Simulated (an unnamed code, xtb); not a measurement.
## Ranking isomers of CH3FNO+

4 gas-phase structures of CH3FNO+, found in a search over its isomers (lower ones may exist). Each was relaxed with GFN2-xTB:

A. `[NH2+]=C(O)F`, a singlet
B. a singlet given by its coordinates
C. a singlet given by its coordinates
D. `O/[NH+]=C/F`, a singlet

C (Å):

```
atom    x (Å)    y (Å)    z (Å)
   C  -1.0395   1.1899   0.7644
   F  -2.1615   1.7285   1.1395
   N  -1.3829  -0.2204   0.2844
   O   0.0260   1.6285   0.7658
   H  -0.5255  -0.7070  -0.0319
   H  -2.0630  -0.1826  -0.4966
   H  -1.8243  -0.7666   1.0465
```

Close contacts (Å): C1–F2 1.30, C1–N3 1.53, C1–O4 1.15, N3–H5 1.04, N3–H6 1.04, N3–H7 1.04.

B (Å):

```xyz
7

C    -1.8380    0.0381    0.5221
F    -2.6091    0.3643    1.4677
N    -1.8654   -0.7701   -0.3401
O    -0.5498    1.1107    0.7089
H    -1.2609   -1.0420   -1.0993
H    -0.1014    0.9966    1.5734
H    -0.8367    2.0443    0.6205
```

Close contacts (Å): C1–F2 1.26, C1–N3 1.18, C1–O4 1.69, N3–H5 1.01, O4–H6 0.98, O4–H7 0.98.

Make a reasoned guess at their ranking by r2SCAN-D4/def2-SVP single-point energy.

Calculated order at r2SCAN-D4/def2-SVP: A (0.0), C (12.2), B (56.5), D (63.7) kcal/mol.

Energies above the lowest of each column, in kcal/mol; the last columns are at B3LYP-D3(BJ)/def2-SVP geometries and were run for some of them only (a dash: not run or not comparable):

```json
{"structure": "A", "GFN2-xTB": "0.0", "HF/STO-3G": "0.0", "r2SCAN-D4/def2-SVP": "0.0", "B3LYP-D3(BJ)/def2-SVP": "0.0", "CCSD(T)/def2-TZVP": "0.0"}
{"structure": "C", "GFN2-xTB": "17.3", "HF/STO-3G": "7.9", "r2SCAN-D4/def2-SVP": "12.2", "B3LYP-D3(BJ)/def2-SVP": "12.1", "CCSD(T)/def2-TZVP": "8.7"}
{"structure": "B", "GFN2-xTB": "40.5", "HF/STO-3G": "55.5", "r2SCAN-D4/def2-SVP": "56.5", "B3LYP-D3(BJ)/def2-SVP": "54.1", "CCSD(T)/def2-TZVP": "52.9"}
{"structure": "D", "GFN2-xTB": "51.5", "HF/STO-3G": "48.2", "r2SCAN-D4/def2-SVP": "63.7", "B3LYP-D3(BJ)/def2-SVP": "–", "CCSD(T)/def2-TZVP": "–"}
```

Every level run on A puts it lowest or level with the lowest. Flexible structures stand in one conformer each, not always the lowest. Frequencies (B3LYP-D3(BJ)/def2-SVP) were run for A, B, C alone.

Over these structures GFN2-xTB departs from r2SCAN-D4/def2-SVP by 8.3 kcal/mol on average once a common shift is removed. The r2SCAN-D4/def2-SVP energy: about 1.6 s on a shared host (unnamed code).

Hardware used for the timed runs behind this: one thread of Arm Neoverse V1. The machines were shared, and the unnamed code was a development build.
